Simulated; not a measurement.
Species: Si₂N₂H₇ (charge 0, doublet). SMILES: N[SiH]N[SiH3]
Geometry: optimised at B3LYP-D3(BJ)/def2-TZVP.

Wanted: enthalpy of formation at 298 K, in kcal/mol. Conventions: frozen cores in correlated levels; non-relativistic; UHF or UKS for open shells; spin-orbit terms left out; no dispersion term unless named. CBS marks a two-point X^-3 extrapolation of the correlation energy; Hartree-Fock from the larger set. First-principles rows: single points at B3LYP-D3(BJ) geometries, with unscaled harmonic terms from B3LYP/6-31G* at its own minima, enthalpies of formation by atomisation with measured atoms.

```
species        coefficient  E at B3LYP/STO-3G, Eh  E at PBE/def2-TZVPD, Eh  H(298 K) - E, kcal/mol
-------------  -----------  ------------------------------  --------------------------------  ----------------------
N[SiH]N[SiH3]           +1                      -684.50247                        -692.34748                   52.62
H atom                  -7                        -0.46753                          -0.49962                       -
N atom                  -2                       -53.88620                         -54.53224                       -
Si atom                 -2                      -285.94209                        -289.22297                       -
```

The atoms take no thermal term, since their enthalpies of formation at 0 K are used: the result is the sum of coefficient times E, plus the molecule's thermal term, plus number times (enthalpy of formation minus H(298) - H(0)) over the atoms. Measured values of the atoms (G2/97 table in ASE), kcal/mol:

```csv
atom,number,enthalpy of formation of the gas at 0 K,H(298) - H(0) of the element's standard state
H,7,51.63,1.01
N,2,112.53,1.04
Si,2,106.60,0.76
```

Coupled cluster is a level with limits of its own, used here on species with T1 under 0.025 (0.045 for open shells) and stable references: CCSD(T)/CBS(cc-pV(T+d)Z,cc-pV(Q+d)Z). Value to compare with, CCSD(T)/CBS(cc-pV(T+d)Z,cc-pV(Q+d)Z): -1.5 kcal/mol. 1 Eh = 627.5095 kcal/mol.

Task: Work the quantity out at each level, and compare with CCSD(T)/CBS(cc-pV(T+d)Z,cc-pV(Q+d)Z).

Result: 
- B3LYP/STO-3G: the sum of coefficient times E is -1.57318 Eh, or -987.19 kcal/mol; the thermal terms add 52.62; the atoms' measured terms add 789.00. Result: -145.6 kcal/mol. Its difference against CCSD(T)/CBS(cc-pV(T+d)Z,cc-pV(Q+d)Z) is -144.1 kcal/mol.
- PBE/def2-TZVPD: the sum of coefficient times E is -1.33972 Eh, or -840.69 kcal/mol; the thermal terms add 52.62; the atoms' measured terms add 789.00. Result: 0.9 kcal/mol. Its difference against CCSD(T)/CBS(cc-pV(T+d)Z,cc-pV(Q+d)Z) is 2.4 kcal/mol.
